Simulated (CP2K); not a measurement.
# Si2H6 (SMILES [SiH3][SiH3]) at PBE0/TZV2P-MOLOPT-PBE0-GTH (core potential)

What is the energy change on altering one bond length of Si2H6 at PBE0/TZV2P-MOLOPT-PBE0-GTH (core potential)? 

The calculation is run with CP2K 2026.2.

**1. Starting point**

Si2H6 has 8 atoms, charge 0, and is taken as a singlet. As SMILES, `[SiH3][SiH3]`. Geometry: relaxed at PBE0-D4/def2-TZVP.

Bond lengths: Si1–Si2 2.338 Å, Si1–H3 1.488 Å, Si1–H4 1.488 Å, Si1–H5 1.488 Å, Si2–H6 1.488 Å, Si2–H7 1.488 Å, Si2–H8 1.488 Å. Some angles: Si1–Si2–H6 110.3°, Si1–Si2–H7 110.3°, Si1–Si2–H8 110.3°, Si2–Si1–H3 110.3°, Si2–Si1–H4 110.3°, Si2–Si1–H5 110.3°, H6–Si2–H7 108.7°, H6–Si2–H8 108.7°, H7–Si2–H8 108.7°, H3–Si1–H4 108.7°.

**2. The energy at PBE0/TZV2P-MOLOPT-PBE0-GTH (core potential)**

File qs.inp:

```
&FORCE_EVAL
 METHOD QS
 &DFT
  BASIS_SET_FILE_NAME BASIS_MOLOPT_UZH
  BASIS_SET_FILE_NAME BASIS_ADMM_UZH
  POTENTIAL_FILE_NAME POTENTIAL_UZH
  CHARGE 0
  MULTIPLICITY 1
  ! Quickstep
  &QS
   METHOD GPW
   EPS_DEFAULT 1.0E-10
  &END QS
  &MGRID
   CUTOFF 400
   REL_CUTOFF 50
   NGRIDS 4
  &END MGRID
  ! isolated system
  &POISSON
   PERIODIC NONE
   POISSON_SOLVER MULTIPOLE
  &END POISSON
  ! SCF settings
  &SCF
   SCF_GUESS ATOMIC
   EPS_SCF 1.0E-06
   MAX_SCF 100
   ADDED_MOS 5
   &DIAGONALIZATION
    ALGORITHM STANDARD
   &END DIAGONALIZATION
   &MIXING
    METHOD DIRECT_P_MIXING
    ALPHA 0.4
   &END MIXING
  &END SCF
  ! functional
  &XC
   &XC_FUNCTIONAL
    &PBE
     SCALE_X 0.75
     SCALE_C 1.0
    &END PBE
   &END XC_FUNCTIONAL
   ! exact exchange
   &HF
    FRACTION 0.25
    &SCREENING
     EPS_SCHWARZ 1.0E-09
     SCREEN_ON_INITIAL_P F
    &END SCREENING
    &INTERACTION_POTENTIAL
     POTENTIAL_TYPE COULOMB
    &END INTERACTION_POTENTIAL
    &MEMORY
     MAX_MEMORY 1050
    &END MEMORY
   &END HF
  &END XC
  &AUXILIARY_DENSITY_MATRIX_METHOD
   ADMM_TYPE ADMMS
   EXCH_CORRECTION_FUNC PBEX
  &END AUXILIARY_DENSITY_MATRIX_METHOD
  &PRINT
   &MOMENTS
    PERIODIC F
    REFERENCE COM
    MAX_MOMENT 1
   &END MOMENTS
   &MO ON
    ENERGIES T
    OCCUPATION_NUMBERS T
    NDIGITS 6
    &EACH
     QS_SCF 0
    &END EACH
    ADD_LAST NUMERIC
   &END MO
   &HIRSHFELD OFF
   &END HIRSHFELD
  &END PRINT
 &END DFT
 ! structure
 &SUBSYS
  ! vacuum box
  &CELL
   ABC [angstrom] 9.4 10.3 10.6
   PERIODIC NONE
  &END CELL
  &COORD
   Si    -0.340500     0.490200    -1.004900
   Si     0.363500    -0.504400     0.991000
   H      0.833900     0.948200    -1.794900
   H     -1.112900    -0.483900    -1.821900
   H     -1.208000     1.664100    -0.717900
   H      1.139000     0.468600     1.806300
   H      1.228100    -1.680500     0.704000
   H     -0.811000    -0.959200     1.782600
  &END COORD
  &TOPOLOGY
   &CENTER_COORDINATES
   &END CENTER_COORDINATES
  &END TOPOLOGY
  &KIND Si
   BASIS_SET ORB TZV2P-MOLOPT-PBE0-GTH-q4
   BASIS_SET AUX_FIT admm-tzp-q4
   POTENTIAL GTH-PBE0-q4
  &END KIND
  &KIND H
   BASIS_SET ORB TZV2P-MOLOPT-PBE0-GTH-q1
   BASIS_SET AUX_FIT admm-tzp-q1
   POTENTIAL GTH-PBE0-q1
  &END KIND
 &END SUBSYS
&END FORCE_EVAL

&GLOBAL
 PROJECT qs
 RUN_TYPE ENERGY
 PRINT_LEVEL MEDIUM
&END GLOBAL
```

The run is started by

```
$ OMP_NUM_THREADS=1 cp2k.psmp -i qs.inp -o qs.out
```

The program printed:

```text
CP2K| version string:                                       CP2K version 2026.2
[...]
 GLOBAL| Method name                                                        CP2K
[...]
 GLOBAL| Run type                                                         ENERGY
[...]
 DFT| Spin restricted Kohn-Sham (RKS) calculation                            RKS
 DFT| Multiplicity                                                             1
[...]
 DFT| Charge                                                                   0
[...]
 FUNCTIONAL| PBE:
 QS| Method:                                                                 GPW
[...]
 QS| Density cutoff [a.u.]:                                                200.0
[...]
 QS| Relative density cutoff [a.u.]:                                        25.0
[...]
                             - Atoms:                                          8
[...]
                             - Spherical basis functions:                    142
[...]
 Number of electrons:                                                         14
[...]
     1 P_Mix/Diag. 0.40E+00    2.1     1.38588365       -10.6053421552 -1.06E+01
[...]
    13 DIIS/Diag.  0.10E-05    1.8     0.00000048       -11.3939411547 -3.28E-11
  *** SCF run converged in    13 steps ***
[...]
  Overlap energy of the core charge distribution:               0.00000007666248
  Self energy of the core charge distribution:                -28.68222902046300
  Core Hamiltonian energy:                                      7.23125260428211
  Hartree energy:                                              14.53868880323655
  Exchange-correlation energy:                                 -3.44809015650864
  Hartree-Fock Exchange energy:                                -1.03356346194007
  Total energy:                                               -11.39394115473057
[...]
                     Mulliken Population Analysis
 #  Atom  Element  Kind  Atomic population                           Net charge
       1     Si       1          3.812550                              0.187450
       2     Si       1          3.812547                              0.187453
       3     H        2          1.062607                             -0.062607
       4     H        2          1.062535                             -0.062535
       5     H        2          1.062309                             -0.062309
       6     H        2          1.062535                             -0.062535
       7     H        2          1.062312                             -0.062312
       8     H        2          1.062605                             -0.062605
 # Total charge                             14.000000                  0.000000
[...]
  Dipole moment [Debye]
    X= -0.9387963E-04 Y=  0.1036285E-03 Z=  0.1199886E-03  Total=      0.0001843
 ENERGY| Total FORCE_EVAL ( QS ) energy [hartree]            -11.393941154730571
[...]
```

Wall time 25 s (1 thread of Arm Neoverse V2, shared host); peak memory 0.92 GiB.

**3. The distorted shape at the same level**

qs.inp, as its differences from that of step 2:

```diff
@@ -1,3 +1,3 @@
 &FORCE_EVAL
- METHOD QS
+ METHOD QUICKSTEP
  &DFT
@@ -8,3 +8,2 @@
   MULTIPLICITY 1
-  ! Quickstep
   &QS
@@ -18,3 +17,2 @@
   &END MGRID
-  ! isolated system
   &POISSON
@@ -23,3 +21,2 @@
   &END POISSON
-  ! SCF settings
   &SCF
@@ -28,3 +25,3 @@
    MAX_SCF 100
-   ADDED_MOS 5
+   ADDED_MOS 10
    &DIAGONALIZATION
@@ -37,3 +34,2 @@
   &END SCF
-  ! functional
   &XC
@@ -45,3 +41,2 @@
    &END XC_FUNCTIONAL
-   ! exact exchange
    &HF
@@ -83,7 +78,5 @@
  &END DFT
- ! structure
  &SUBSYS
-  ! vacuum box
   &CELL
-   ABC [angstrom] 9.4 10.3 10.6
+   ABC [angstrom] 9.7 10.7 10.6
    PERIODIC NONE
@@ -91,10 +84,10 @@
   &COORD
-   Si    -0.340500     0.490200    -1.004900
-   Si     0.363500    -0.504400     0.991000
-   H      0.833900     0.948200    -1.794900
-   H     -1.112900    -0.483900    -1.821900
+   Si    -0.080242     0.138019    -1.091003
+   Si     0.623758    -0.856581     0.904897
+   H      1.094158     0.596019    -1.881003
+   H     -0.852642    -0.836081    -1.908003
    H     -1.208000     1.664100    -0.717900
-   H      1.139000     0.468600     1.806300
-   H      1.228100    -1.680500     0.704000
-   H     -0.811000    -0.959200     1.782600
+   H      1.399258     0.116419     1.720197
+   H      1.488358    -2.032681     0.617897
+   H     -0.550742    -1.311381     1.696497
   &END COORD
@@ -116,3 +109,2 @@
 &END FORCE_EVAL
-
 &GLOBAL
```

The run is started by

```
$ OMP_NUM_THREADS=1 cp2k.psmp qs.inp > qs.out
```

The program printed:

```text
CP2K| version string:                                       CP2K version 2026.2
[...]
 GLOBAL| Method name                                                        CP2K
[...]
 GLOBAL| Run type                                                         ENERGY
[...]
 DFT| Spin restricted Kohn-Sham (RKS) calculation                            RKS
 DFT| Multiplicity                                                             1
[...]
 DFT| Charge                                                                   0
[...]
 FUNCTIONAL| PBE:
 QS| Method:                                                                 GPW
[...]
 QS| Density cutoff [a.u.]:                                                200.0
[...]
 QS| Relative density cutoff [a.u.]:                                        25.0
[...]
                             - Atoms:                                          8
[...]
                             - Spherical basis functions:                    142
[...]
 Number of electrons:                                                         14
[...]
     1 P_Mix/Diag. 0.40E+00    2.2     1.53897818       -10.4805127891 -1.05E+01
[...]
    14 DIIS/Diag.  0.41E-06    2.0     0.00000052       -11.3571273298 -7.00E-12
  *** SCF run converged in    14 steps ***
[...]
  Overlap energy of the core charge distribution:               0.00000006388546
  Self energy of the core charge distribution:                -28.68222902046300
  Core Hamiltonian energy:                                      7.05033897722138
  Hartree energy:                                              14.67722272773688
  Exchange-correlation energy:                                 -3.39037456838769
  Hartree-Fock Exchange energy:                                -1.01208550974879
  Total energy:                                               -11.35712732975576
[...]
                     Mulliken Population Analysis
 #  Atom  Element  Kind  Atomic population                           Net charge
       1     Si       1          3.857692                              0.142308
       2     Si       1          3.810529                              0.189471
       3     H        2          1.053343                             -0.053343
       4     H        2          1.053301                             -0.053301
       5     H        2          1.044740                             -0.044740
       6     H        2          1.060127                             -0.060127
       7     H        2          1.060016                             -0.060016
       8     H        2          1.060253                             -0.060253
 # Total charge                             14.000000                  0.000000
[...]
  Dipole moment [Debye]
    X=  0.4081216E+00 Y= -0.5521319E+00 Z= -0.1727605E-01  Total=      0.6868124
 ENERGY| Total FORCE_EVAL ( QS ) energy [hartree]            -11.357127329755757
[...]
```

It took 29 s on 1 thread of Arm Neoverse V2, shared host; peak memory 0.99 GiB.

**4. Outcome**

At PBE0/TZV2P-MOLOPT-PBE0-GTH (core potential):

| quantity | value |
| --- | --- |
| first shape: total energy | -11.39394 Eh |
| first shape: dipole moment | 0.00 D |
| first shape: HOMO energy | -8.35 eV |
| first shape: LUMO energy | 0.40 eV |
| first shape: HOMO–LUMO gap | 8.75 eV |
| distorted shape: total energy | -11.35713 Eh |
| distorted shape: dipole moment | 0.69 D |
| distorted shape: HOMO energy | -8.28 eV |
| distorted shape: LUMO energy | -0.66 eV |
| distorted shape: HOMO–LUMO gap | 7.62 eV |
| energy change with the Si1–H5 bond stretched from 1.488 to 1.934 Å | 1.002 eV |

With the Si1–H5 bond stretched from 1.488 to 1.934 Å the energy rises by 1.00 eV (97 kJ/mol).
